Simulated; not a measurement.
Input for the program: R-SVWN5/def2-TZVPPD on C3H8 (SMILES CCC). Files ending in .json are basis or fitting sets from the Basis Set Exchange.

Input:
```yaml
crystal:
  periodic: [false, false, false]
  atoms:
    - {symbol: C, position_ang: [0.08141991, 1.33975611, 4.01076423]}
    - {symbol: C, position_ang: [0.71704592, -0.04503129, 3.92164698]}
    - {symbol: C, position_ang: [-0.23969216, -1.16036814, 4.33427042]}
    - {symbol: H, position_ang: [0.77889633, 2.12250992, 3.70659903]}
    - {symbol: H, position_ang: [-0.80062482, 1.41007017, 3.36913511]}
    - {symbol: H, position_ang: [-0.24086081, 1.55763461, 5.03204310]}
    - {symbol: H, position_ang: [1.60873896, -0.07767638, 4.55461206]}
    - {symbol: H, position_ang: [1.06578444, -0.22201973, 2.90019720]}
    - {symbol: H, position_ang: [0.23102120, -2.14237102, 4.25817874]}
    - {symbol: H, position_ang: [-0.57281498, -1.02845457, 5.36672841]}
    - {symbol: H, position_ang: [-1.13181437, -1.16740726, 3.70283975]}
basis:
  gaussian:
    orbitals: def2-TZVPPD.json
hamiltonian:
  xc: {name: SVWN5}
scf: {lower_state_search: off}
```

The head of its log:

```
WARN dft: RAYON_NUM_THREADS=1 ignored (pool sized by the plan → 1); use --threads N
Functional definition: SVWN5
these checks for a lower state are left out or cut short: stability, starts, cluster_reference, orbital_swaps, neighbouring_geometries, increment
integrals: 0.11 GiB planned
994 factors; their error is unknown
mean field: 1.18 GiB planned
mean field evaluation 1: about -3195.3632 eV, gradient 8.3e1 eV
mean field evaluation 2: about -3159.2188 eV, gradient 1.4e2 eV
```

### Question
Give the final energy of this run.

### Answer
-118.0275 hartree.
